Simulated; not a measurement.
# A rate constant, worked out

An elementary step of C3H7N, singlet (C₃H₇N (CC(C)=N) → C₃H₇N (C=C(C)N); H–C broken or loosened, H–N formed or tightened). The start structure is the reactant molecule, and the electronic barrier above it is 2.918 eV by CCSD(T) at an estimated basis limit (MP2 extrapolated from triple and quadruple zeta, plus CCSD(T) − MP2 in triple zeta). Basis: def2-TZVPP and def2-QZVPP; cores frozen in the correlated methods. Extrapolation: Hartree–Fock as exp(−7.88 √X), correlation as X^−2.97. Harmonic wavenumbers at PBE0-D4/def2-TZVP, in cm⁻¹:

Start: 118, 181, 384, 474, 513, 826, 827, 931, 1049, 1085, 1108, 1134, 1351, 1395, 1422, 1457, 1461, 1473, 1480, 1752, 3042, 3048, 3104, 3109, 3140, 3168, 3458.

Saddle: 1958i, 119, 370, 431, 540, 656, 757, 805, 928, 972, 1039, 1090, 1109, 1249, 1373, 1418, 1453, 1467, 1489, 1593, 1951, 3054, 3106, 3121, 3144, 3177, 3415.

Problem. Work out the transition-state-theory rate constant at 700 K from these numbers alone (harmonic vibrations; rotation, path degeneracy and anharmonicity left out), and the Wigner tunnelling factor. Use 1 cm⁻¹ = 1.2398 × 10⁻⁴ eV and k_B = 8.617 × 10⁻⁵ eV/K.

Solution. Zero-point energies, half the sums: start 42490/2 cm⁻¹ = 2.6340 eV; saddle, real modes only, 39826/2 cm⁻¹ = 2.4689 eV.
Barrier with zero-point energy: 2.918 + 2.4689 − 2.6340 = 2.7529 eV.
k_BT = 0.06032 eV, so the barrier is 45.64 k_BT.
Vibrational partition functions from the zero-point level, ln q = −Σ ln(1 − exp(−hν/k_BT)): start 5.641, saddle 4.905.
k = (k_BT/h) exp(ln q‡ − ln q) exp(−E0/k_BT), with log₁₀(k_BT/h in s⁻¹) = 13.16: log₁₀ k = 13.16 + (-0.736 − 45.64)/2.3026 = -6.98, so k ≈ 1 × 10^(-7) s⁻¹.
Wigner factor: 1 + (hν‡/k_BT)²/24 = 1 + (4.02)²/24 = 1.67, too large for this simple formula to be trusted. A change of 1 kcal/mol (0.043 eV) in the barrier would change k by a factor of 2.1 at this temperature.

T1 diagnostic: at most 0.017.

For scale, one of the runs: CCSD(T)/def2-TZVPP, 222 basis functions, launched by `dft run in.yaml --threads 4 --pin off --events-out ev --progress --plain --max-ram 9574MiB`. The run took 43 s on 4 CPU threads of a Oxide Virtual Turin-like (shared host), with 3.7 GiB of host memory at its peak.
